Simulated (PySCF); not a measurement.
# UCCSDT/STO-3G run of N2H (dinitrogen monohydride)

What is the energy change on altering one bond length of N2H (dinitrogen monohydride) at UCCSDT/STO-3G? Input form: a Python script.

The results are computed with PySCF 2.14.0.

## (1) The molecule

N2H: 3 atoms, total charge 0, spin state doublet. SMILES: `[N]=N`. The coordinates come from a PBE0-D4/def2-TZVP relaxation.

Bond lengths: N1–N2 1.165 Å, N2–H3 1.057 Å. Angles: N1–N2–H3 117.5°.

## (2) The energy at UCCSDT/STO-3G

File calc.py:

```python
from pyscf import gto, cc

molecule = gto.M(
    atom=[
    ('N', (0.710530, -0.606720, 0.326180)),
    ('N', (-0.268660, -0.217710, -0.170100)),
    ('H', (-0.441870, 0.824430, -0.156080)),
],
    verbose=3,
    spin=1,
    basis='sto-3g',
    max_memory=1860,
)

mf = molecule.UHF()
mf.conv_tol = 1e-10
mf.kernel()
if not mf.converged:
    mf = mf.newton().run(mf.mo_coeff, mf.mo_occ)

mycc = cc.CCSDT(mf, frozen=2)
mycc.kernel()
etot = mycc.e_tot
print('E = %.10f Eh' % etot)
```

Run with:

```sh
OMP_NUM_THREADS=1 python calc.py
```

The log of the run:

```text
converged SCF energy = -107.986588381562  <S^2> = 0.92194268  2S+1 = 2.165126
_make_eris_incore_UCCSDT

WARN: A large `blksize_v_aaa` is being used, which may cause large memory consumption
      for storing contraction intermediates. If memory is sufficient, consider using
      `pyscf.cc.uccsdt_highm.UCCSDT` instead.

WARN: A large `blksize_v_aab` is being used, which may cause large memory consumption
      for storing contraction intermediates. If memory is sufficient, consider using
      `pyscf.cc.uccsdt_highm.UCCSDT` instead.

UCCSDT converged
E(UCCSDT) = -108.1167993227657   E_corr = -0.1302109412034677
E_corr(same-spin) = -0.0183829851404803
E_corr(oppo-spin) = -0.111827956062987
E = -108.1167993228 Eh
```

It took 1.6 s on 1 thread of AMD EPYC 7R43 (Zen 3), shared host; peak memory 0.12 GiB.

## (3) The distorted shape

File mol.xyz:

```xyz
3
HN2
N      1.022311    -2.482590     0.300944
N      0.043121    -2.093580    -0.195336
H     -0.441870     0.824430    -0.156080
```

File run.py:

```python
from pyscf import gto, cc

molecule = gto.Mole()
molecule.atom = 'mol.xyz'
molecule.basis = 'sto-3g'
molecule.spin = 1
molecule.max_memory = 1860
molecule.charge = 0
molecule.verbose = 4
molecule.build()

mf = molecule.UHF()
mf.conv_tol = 1e-10
mf.kernel()
if not mf.converged:
    mf = mf.newton().run(mf.mo_coeff, mf.mo_occ)

mycc = cc.CCSDT(mf, frozen=2)
mycc.kernel()
e_final = mycc.e_tot
print('E(%s) = %.9f' % ('CCSDT', e_final))
```

Run with:

```sh
OMP_NUM_THREADS=1 python run.py
```

The log of the run:

```text
PySCF version 2.14.0

[INPUT] num. atoms = 3
[INPUT] num. electrons = 15
[INPUT] charge = 0
[INPUT] spin (= nelec alpha-beta = 2S) = 1
[INPUT] symmetry False subgroup None
[INPUT] Mole.unit = angstrom
[INPUT] Symbol           X                Y                Z      unit          X                Y                Z       unit  Magmom
[INPUT]  1 N      1.022311000000  -2.482590000000   0.300944000000 AA    1.931887804130  -4.691415179584   0.568701738831 Bohr   0.0
[INPUT]  2 N      0.043121000000  -2.093580000000  -0.195336000000 AA    0.081486880217  -3.956292819867  -0.369131542268 Bohr   0.0
[INPUT]  3 H     -0.441870000000   0.824430000000  -0.156080000000 AA   -0.835013282662   1.557946908875  -0.294948453522 Bohr   0.0

nuclear repulsion = 24.532001302877
number of shells = 7
number of NR pGTOs = 33
number of NR cGTOs = 11
basis = sto-3g
ecp = {}

******** <class 'pyscf.scf.uhf.UHF'> ********
method = UHF
initial guess = minao
damping factor = 0
level_shift factor = 0
DIIS = <class 'pyscf.scf.diis.CDIIS'>
diis_start_cycle = 1
diis_space = 8
diis_damp = 0
SCF conv_tol = 1e-10
SCF conv_tol_grad = None
SCF max_cycles = 50
direct_scf = True
direct_scf_tol = 1e-13
number electrons alpha = 8  beta = 7
Set gradient conv threshold to 1e-05
init E= -107.710640165224
[... the frontier-level lines of each cycle are left out ...]

cycle= 1 E= -107.962012828224  delta_E= -0.251  |g|= 0.0472  |ddm|= 1.79
cycle= 2 E= -107.963978373791  delta_E= -0.00197  |g|= 0.00813  |ddm|= 0.0675
cycle= 3 E= -107.964075083557  delta_E= -9.67e-05  |g|= 0.00115  |ddm|= 0.0176
cycle= 4 E= -107.964075908343  delta_E= -8.25e-07  |g|= 0.00102  |ddm|= 0.00237
cycle= 5 E= -107.964076452722  delta_E= -5.44e-07  |g|= 0.0002  |ddm|= 0.000897
cycle= 6 E= -107.964076555727  delta_E= -1.03e-07  |g|= 0.000205  |ddm|= 0.000384
cycle= 7 E= -107.964076241126  delta_E= 3.15e-07  |g|= 0.000185  |ddm|= 0.00123
cycle= 8 E= -107.964075798722  delta_E= 4.42e-07  |g|= 0.000116  |ddm|= 0.00272
cycle= 9 E= -107.964075682451  delta_E= 1.16e-07  |g|= 6.33e-05  |ddm|= 0.00216
cycle= 10 E= -107.964075692543  delta_E= -1.01e-08  |g|= 5.35e-05  |ddm|= 0.000327
cycle= 11 E= -107.964075717286  delta_E= -2.47e-08  |g|= 3.95e-05  |ddm|= 0.000456
cycle= 12 E= -107.964075743398  delta_E= -2.61e-08  |g|= 1.3e-05  |ddm|= 0.000824
cycle= 13 E= -107.964075745215  delta_E= -1.82e-09  |g|= 5.93e-06  |ddm|= 0.000221
cycle= 14 E= -107.964075745317  delta_E= -1.02e-10  |g|= 2.66e-06  |ddm|= 4.06e-05
cycle= 15 E= -107.96407574533  delta_E= -1.33e-11  |g|= 7.2e-07  |ddm|= 1.35e-05
Extra cycle  E= -107.964075745331  delta_E= -9.95e-13  |g|= 5.04e-07  |ddm|= 1.4e-06
converged SCF energy = -107.964075745331  <S^2> = 0.75002264  2S+1 = 2.0000226

******** <class 'pyscf.cc.uccsdt.UCCSDT'> ********
UCCSDT nocc = (np.int64(6), np.int64(5)), nmo = (9, 9)
Allocating only the i<=j<=k part of the T3 amplitude in memory
frozen orbitals 2
max_cycle = 50
conv_tol = 1e-07
conv_tol_normt = 1e-06
diis with the T3 amplitude
diis_space = 6
diis_start_cycle = 0
diis_start_energy_diff = 1e+09
einsum_backend: numpy
_make_eris_incore_UCCSDT
blksize_o_aaa     6    blksize_v_aaa     4
blksize_o_aab     6    blksize_v_aab     4

WARN: A large `blksize_v_aaa` is being used, which may cause large memory consumption
      for storing contraction intermediates. If memory is sufficient, consider using
      `pyscf.cc.uccsdt_highm.UCCSDT` instead.

WARN: A large `blksize_v_aab` is being used, which may cause large memory consumption
      for storing contraction intermediates. If memory is sufficient, consider using
      `pyscf.cc.uccsdt_highm.UCCSDT` instead.

Approximate memory usage estimate
    T3 memory                15.9 KB
    R3 memory                15.9 KB
    ERIs memory               154 KB
    T1-ERIs memory            154 KB
    Intermediates memory      154 KB
    Block workspace           108 KB
Total estimated memory        617 KB
Init t2, MP2 energy = -0.179686545401877
Init E_corr(UCCSDT) = -0.1796865454022
cycle =  1  E_corr(UCCSDT) = -0.163851161795  dE =  1.583538360703e-02  norm(d tamps) = 9.27200588e-02
cycle =  2  E_corr(UCCSDT) = -0.171713588876  dE = -7.862427080397e-03  norm(d tamps) = 2.62709199e-02
cycle =  3  E_corr(UCCSDT) = -0.172740501877  dE = -1.026913001899e-03  norm(d tamps) = 1.67452699e-02
cycle =  4  E_corr(UCCSDT) = -0.174562471503  dE = -1.821969625442e-03  norm(d tamps) = 6.77255390e-03
cycle =  5  E_corr(UCCSDT) = -0.174500448250  dE =  6.202325329721e-05  norm(d tamps) = 1.59605784e-03
cycle =  6  E_corr(UCCSDT) = -0.174494847108  dE =  5.601141200934e-06  norm(d tamps) = 1.66386649e-04
cycle =  7  E_corr(UCCSDT) = -0.174497850540  dE = -3.003431929410e-06  norm(d tamps) = 4.89333957e-05
cycle =  8  E_corr(UCCSDT) = -0.174497638468  dE =  2.120719593823e-07  norm(d tamps) = 2.03803450e-05
cycle =  9  E_corr(UCCSDT) = -0.174497354741  dE =  2.837277811030e-07  norm(d tamps) = 1.21418722e-05
cycle = 10  E_corr(UCCSDT) = -0.174497729991  dE = -3.752505343124e-07  norm(d tamps) = 7.15762088e-06
cycle = 11  E_corr(UCCSDT) = -0.174497710600  dE =  1.939077320934e-08  norm(d tamps) = 3.79056614e-06
cycle = 12  E_corr(UCCSDT) = -0.174497680402  dE =  3.019832287010e-08  norm(d tamps) = 1.81720321e-06
cycle = 13  E_corr(UCCSDT) = -0.174497619145  dE =  6.125675292012e-08  norm(d tamps) = 8.74996813e-07
UCCSDT converged
E(UCCSDT) = -108.1385733644767   E_corr = -0.1744976191452852
E_corr(same-spin) = -0.0308806594081621
E_corr(oppo-spin) = -0.143616959737123
E(CCSDT) = -108.138573364
```

Wall time 1.6 s (1 thread of AMD EPYC 7R43 (Zen 3), shared host); peak memory 0.11 GiB.

## (4) Summary of results

Level: UCCSDT/STO-3G, 2 core orbitals frozen.

```
                                                                   quantity          value
                                                  first shape: total energy  -108.11680 Eh
                          first shape: dipole moment (Hartree–Fock density)         1.81 D
    first shape: HOMO energy (Hartree–Fock orbitals) (highest over α and β)       -8.49 eV
     first shape: LUMO energy (Hartree–Fock orbitals) (lowest over α and β)        7.65 eV
                   first shape: correlation energy (2 core orbitals frozen)     -130.2 mEh
                             first shape: ⟨S²⟩ of the reference determinant          0.922
                                                 first shape: T1 diagnostic          0.051
                                              distorted shape: total energy  -108.13857 Eh
                      distorted shape: dipole moment (Hartree–Fock density)         0.00 D
distorted shape: HOMO energy (Hartree–Fock orbitals) (highest over α and β)      -12.65 eV
 distorted shape: LUMO energy (Hartree–Fock orbitals) (lowest over α and β)        6.82 eV
               distorted shape: correlation energy (2 core orbitals frozen)     -174.5 mEh
                         distorted shape: ⟨S²⟩ of the reference determinant          0.750
                                             distorted shape: T1 diagnostic          0.004
          energy change with the N2–H3 bond stretched from 1.057 to 2.958 Å      -0.593 eV
```

In words: With the N2–H3 bond stretched from 1.057 to 2.958 Å the energy falls by 0.59 eV (57.2 kJ/mol). The first shape isn't relaxed at this level, so the change isn't measured from a minimum. The minimal basis adds a large error of its own. ⟨S²⟩ (first shape) is 0.92 where a pure doublet has 0.75: the reference is spin-contaminated. The T1 diagnostic (first shape) of 0.051 is above the customary mark for such species, so a single reference may not serve. Mulliken charges (first shape) of the mean-field density run from -0.19 on N2 to +0.20 on H3.
